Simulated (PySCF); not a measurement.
Relativistic terms along the 10-electron series

Hartree-Fock calculated with PySCF 2.14 for the closed shells 1s1/2, 2s1/2, 2p1/2, 2p3/2, each ion in its own even-tempered s, p basis with a Gaussian nucleus. DC is four-component Dirac-Coulomb; Gaunt and Breit enter at first order (for levels, after relaxing the spinors in their mean field); X2C-1e keeps the bare 1/r₁₂; QED is absent.

Interval 2p3/2 − 2p1/2 (occupied levels) in eV:

| ion | bare X2C-1e | screened X2C-1e | DC | DC+Breit | bare/DC+Breit | screened/DC+Breit |
| --- | --- | --- | --- | --- | --- | --- |
| Ne | 0.1589 | 0.1271 | 0.1241 | 0.1143 | 1.391 | 1.112 |
| Sc¹¹⁺ | 5.496 | 4.969 | 4.906 | 4.748 | 1.158 | 1.047 |
| Ga²¹⁺ | 31.29 | 29.24 | 29.01 | 28.39 | 1.102 | 1.030 |
| Tc³³⁺ | 130.9 | 124.6 | 124.0 | 122.1 | 1.072 | 1.021 |
| I⁴³⁺ | 326.5 | 313.6 | 312.7 | 308.5 | 1.058 | 1.016 |
| Ta⁶³⁺ | 1361 | 1320 | 1320 | 1306 | 1.043 | 1.011 |
| Bi⁷³⁺ | 2469 | 2400 | 2404 | 2379 | 1.038 | 1.009 |
| Cf⁸⁸⁺ | 5563 | 5419 | 5441 | 5385 | 1.033 | 1.006 |
| Hs⁹⁸⁺ | 9290 | 9051 | 9107 | 9013 | 1.031 | 1.004 |

**Question.** Estimate the missing row, Eu⁵³⁺.

**Answer.** The calculation gives bare X2C-1e 700.8; screened X2C-1e 676.9; DC 676.1; DC+Breit 668.0; bare/DC+Breit 1.049; screened/DC+Breit 1.013.

The bare one-electron operator overshoots most at low Z (ratio 1.39 for Ne, 1.03 for Hs⁹⁸⁺), because the two-electron spin-orbit terms, set mainly by the inner electrons, fall against the nuclear term as σ/Z; here (ratio − 1) × Z is 3.9 for the first ion and 3.3 for the last. From Z = 21 to 108 the DC+Breit interval grows as Z to the power 4.61.

Cost: 10 timed runs behind this took 44 s to 2 min of wall time each (median 80 s), on one thread of various AMD EPYC, Arm Neoverse and Intel Xeon processors. The hosts were shared, so the times are rough.
